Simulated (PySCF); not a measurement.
# MP2/STO-6G run of NaCl (SMILES [Na][Cl])

Aim: the energy change on altering one bond length of NaCl at MP2/STO-6G, from 2 runs. 

Program for the calculation: PySCF 2.14.0.

12 further runs of the same task are left out: 12 set aside as unsound or not needed.

## (1) Starting point

The species is NaCl (2 atoms), meant as a singlet with charge 0. As SMILES, `[Na][Cl]`. The shape is that of a PBE0-D4/def2-TZVP optimisation.

Bond lengths: Na1–Cl2 2.358 Å.

## (2) The energy at MP2/STO-6G

Contents of input.py:

```python
from pyscf import gto, scf, mp

mol = gto.M(
    atom='''
Na    -1.870073     0.574666    -0.976988
Cl     1.925820    -0.688238     0.984547
''',
    verbose=3,
    unit='bohr',
    charge=0,
    max_memory=1860,
    basis='sto-6g',
)

myscf = scf.RHF(mol)
myscf.conv_tol = 1e-10
myscf.kernel()
if not myscf.converged:
    myscf = myscf.newton().run(myscf.mo_coeff, myscf.mo_occ)

pt = mp.MP2(myscf, frozen=6).run()
energy = pt.e_tot
print(f'total energy: {energy:.8f} hartree')
```

Command:

```console
$ OMP_NUM_THREADS=1 python input.py
```

Standard output:

```text
converged SCF energy = -619.308073386769
E(RMP2) = -619.349748794616  E_corr = -0.0416754078465884
E(SCS-RMP2) = -619.348279858329  E_corr = -0.0402064715595342
total energy: -619.34974879 hartree
```

Wall time 0.93 s (1 thread of Arm Neoverse V1, shared host); peak memory 0.12 GiB.

## (3) The distorted shape at the same level

Contents of run.py:

```python
from pyscf import gto, mp

mol = gto.M(
    atom='''
Na    -2.629269     0.827252    -1.369305
Cl     1.925820    -0.688238     0.984547
''',
    unit='bohr',
    verbose=4,
    spin=0,
    max_memory=1860,
    basis='sto-6g',
    charge=0,
)

mf = mol.RHF()
mf.conv_tol = 1e-10
mf.kernel()
if not mf.converged:
    mf = mf.newton().run(mf.mo_coeff, mf.mo_occ)

pt = mp.MP2(mf, frozen=6).run()
energy = pt.e_tot
print('E(%s) = %.9f' % ('MP2', energy))
```

Command:

```console
$ OMP_NUM_THREADS=1 python run.py
```

Standard output:

```text
PySCF version 2.14.0

[INPUT] num. atoms = 2
[INPUT] num. electrons = 28
[INPUT] charge = 0
[INPUT] spin (= nelec alpha-beta = 2S) = 0
[INPUT] symmetry False subgroup None
[INPUT] Mole.unit = bohr
[INPUT] Symbol           X                Y                Z      unit          X                Y                Z       unit  Magmom
[INPUT]  1 Na    -1.391349236178   0.437762906088  -0.724605000799 AA   -2.629269000000   0.827252000000  -1.369305000000 Bohr   0.0
[INPUT]  2 Cl     1.019100056334  -0.364199865289   0.520999835480 AA    1.925820000000  -0.688238000000   0.984547000000 Bohr   0.0

nuclear repulsion = 34.9754780052232
number of shells = 10
number of NR pGTOs = 108
number of NR cGTOs = 18
basis = sto-6g
ecp = {}

******** <class 'pyscf.scf.hf.RHF'> ********
method = RHF
initial guess = minao
damping factor = 0
level_shift factor = 0
DIIS = <class 'pyscf.scf.diis.CDIIS'>
diis_start_cycle = 1
diis_space = 8
diis_damp = 0
SCF conv_tol = 1e-10
SCF conv_tol_grad = None
SCF max_cycles = 50
direct_scf = True
direct_scf_tol = 1e-13
Set gradient conv threshold to 1e-05
Initial guess from minao.
init E= -618.531365624196
  HOMO = -0.534456031472235  LUMO = 0.218148574843253  gap/eV = 20.47941
cycle= 1 E= -619.2538157274  delta_E= -0.722  |g|= 0.134  |ddm|= 1.05
  HOMO = -0.13453292491112  LUMO = 0.323153251876188  gap/eV = 12.45428
cycle= 2 E= -619.262716273639  delta_E= -0.0089  |g|= 0.0354  |ddm|= 0.272
  HOMO = -0.147534881543458  LUMO = 0.337779887062975  gap/eV = 13.20609
cycle= 3 E= -619.263323275704  delta_E= -0.000607  |g|= 0.00857  |ddm|= 0.0645
  HOMO = -0.154052520323121  LUMO = 0.339835082485241  gap/eV = 13.43937
cycle= 4 E= -619.263391979561  delta_E= -6.87e-05  |g|= 0.000831  |ddm|= 0.0328
  HOMO = -0.154588648567096  LUMO = 0.339913368067586  gap/eV = 13.45609
cycle= 5 E= -619.263392610058  delta_E= -6.3e-07  |g|= 8.58e-05  |ddm|= 0.00299
  HOMO = -0.154566888951161  LUMO = 0.339906023070144  gap/eV = 13.45529
cycle= 6 E= -619.263392618859  delta_E= -8.8e-09  |g|= 9.19e-06  |ddm|= 0.000413
  HOMO = -0.154573284655636  LUMO = 0.339907733396977  gap/eV = 13.45551
cycle= 7 E= -619.263392618906  delta_E= -4.65e-11  |g|= 1.08e-06  |ddm|= 2.33e-05
  HOMO = -0.154572650275033  LUMO = 0.339907550476607  gap/eV = 13.45549
Extra cycle  E= -619.263392618906  delta_E=    0  |g|= 3.03e-07  |ddm|= 2.45e-06
converged SCF energy = -619.263392618906

******** <class 'pyscf.mp.mp2.RMP2'> ********
nocc = 8, nmo = 12
frozen orbitals 6
E(RMP2) = -619.303136358322  E_corr = -0.0397437394164678
E(SCS-RMP2) = -619.301697371417  E_corr = -0.0383047525112473
E_corr(same-spin) = -0.0108320016790546
E_corr(oppo-spin) = -0.0289117377374132
E(MP2) = -619.303136358
```

It took 0.97 s on 1 thread of Arm Neoverse V1, shared host; peak memory 0.12 GiB.

## (4) Results

Level: MP2/STO-6G, 6 core orbitals frozen.

| quantity | value |
| --- | --- |
| first shape: total energy | -619.34975 Eh |
| first shape: dipole moment (Hartree–Fock density) | 9.87 D |
| first shape: HOMO energy (Hartree–Fock orbitals) | -5.50 eV |
| first shape: LUMO energy (Hartree–Fock orbitals) | 10.67 eV |
| first shape: HOMO–LUMO gap (Hartree–Fock orbitals) | 16.17 eV |
| first shape: correlation energy (6 core orbitals frozen) | -41.7 mEh |
| distorted shape: total energy | -619.30314 Eh |
| distorted shape: dipole moment (Hartree–Fock density) | 12.52 D |
| distorted shape: HOMO energy (Hartree–Fock orbitals) | -4.21 eV |
| distorted shape: LUMO energy (Hartree–Fock orbitals) | 9.25 eV |
| distorted shape: HOMO–LUMO gap (Hartree–Fock orbitals) | 13.46 eV |
| distorted shape: correlation energy (6 core orbitals frozen) | -39.7 mEh |
| energy change with the Na1–Cl2 bond stretched from 2.358 to 2.829 Å | 1.268 eV |

With the Na1–Cl2 bond stretched from 2.358 to 2.829 Å the energy rises by 1.27 eV (29 kcal/mol). The first shape isn't relaxed at this level, so the change isn't measured from a minimum. The minimal basis adds a large error of its own.
